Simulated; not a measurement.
Working through a ranking of conformers of C₂H₆O₃S, SMILES COC(O)(O)S

Computed with the DFT code, driven from Python.

The cells in order, each with its output:

```python
import dft as az
from rdkit import Chem
from rdkit.Chem import AllChem
```

```python
BASIS = "6-31G*"
FUNCTIONAL = "PBE0"
VDW = "d4"

rd = Chem.AddHs(Chem.MolFromSmiles("COC(O)(O)S"))
ids = list(AllChem.EmbedMultipleConfs(rd, numConfs=20, randomSeed=610, pruneRmsThresh=0.4))
field = [energy for _, energy in AllChem.MMFFOptimizeMoleculeConfs(rd)]
distinct = {round(e, 2): i for i, e in zip(ids, field)}
chosen = sorted(distinct.items())[:5]
found = []
for force_field, index in chosen:
    c2h6o3s = az.Crystal.molecule()
    for atom, xyz in zip(rd.GetAtoms(), rd.GetConformer(index).GetPositions()):
        c2h6o3s = c2h6o3s.atom(atom.GetSymbol(), xyz.round(5).tolist())
    calc = c2h6o3s.calculation().basis(gaussian=BASIS).functional(FUNCTIONAL, dispersion=VDW)
    found.append(calc.run(threads=1).report["free_energy_ev"])
print("conformer   MMFF (kcal/mol)   this level (eV)")
for (force_field, index), e in zip(chosen, found):
    print(f"{index:9d} {force_field - chosen[0][0]:17.2f} {(e - min(found)):17.3f}")
```

    conformer   MMFF (kcal/mol)   this level (eV)
            2              0.00             0.195
            1              3.58             0.000
            0              7.49             0.160

Reading the output:
- These settings explore the input space; basis and method may be short of convergence.
- The conformers keep their force-field geometries.
- Timing: 14 s on 1 thread of Arm Neoverse V1, on a shared host, peak memory 0.35 GiB.

(Lines on the test bed's own set-up are left out of the output.)
